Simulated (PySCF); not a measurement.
## acetic acid: adiabatic energies of losing or gaining an electron at several levels

Structure: `CC(=O)O` (C2H4O2).

All levels share the PBE0-D3(BJ)/ma-def2-SVP structures and the PBE0-D3(BJ)/ma-def2-SVP thermal terms; only the single-point energies (PySCF) change. Values are adiabatic energies of losing or gaining an electron (0 K, eV).

Measured (NIST Chemistry WebBook): adiabatic ionisation energy 10.65 eV.

| level | ionisation energy to the radical cation | time |
| --- | --- | --- |
| PBE0-D3(BJ)/def2-SVP | 10.23 | 28 s |
| HSE06/ma-def2-TZVP | 10.30 | 2.5 min |
| PBE0-D3(BJ)/ma-def2-TZVP | 10.31 | – |
| PBE0-D3(BJ)/aug-pcseg-1 | 10.35 | 57 s |
| CAM-B3LYP-D3(BJ)/ma-def2-TZVP | 10.50 | 88 s |
| ωB97X-D3(BJ)/ma-def2-TZVP | 10.51 | 91 s |

Times are wall times for all single points of a level on 1 thread of Arm Neoverse N1, a shared host; the dash marks the run that also made the structures. HSE06 ran on a slower path of this set-up, which computes the density-fitting integrals anew in every SCF cycle while the other levels store them. This lengthens the times of such levels.

The spread: 0.28 eV, from 10.23 to 10.51.
